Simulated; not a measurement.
## Smallest direct gap on the k points sampled of rock-salt LiF at several levels of theory

No measured value is used here.

```json
[
 {"level (code)": "LDA", "value (eV)": "8.85"},
 {"level (code)": "PBE", "value (eV)": "9.10"},
 {"level (code)": "r²SCAN", "value (eV)": "10.07"},
 {"level (code)": "HSE06", "value (eV)": "11.41"},
 {"level (code)": "PBE0", "value (eV)": "12.17"},
 {"level (code)": "Hartree–Fock", "value (eV)": "21.86"},
 {"level (code)": "G0W0@HSE06", "value (eV)": "15.00 ± 0.007"}
]
```

Computed values are for a static lattice.  A ± on a computed value is a rough bar: the spread of its extrapolation, a floor set from checks against published values, or a statistical error. G0W0@HSE06: GW on a hybrid start was not checked against another program. Values are at the measured cell. Cutoffs and k meshes differ between the levels. The program's density-functional and Hartree–Fock values are scalar-relativistic unless marked +SOC, with PAW data made under PBE.

The program is an electronic-structure code.
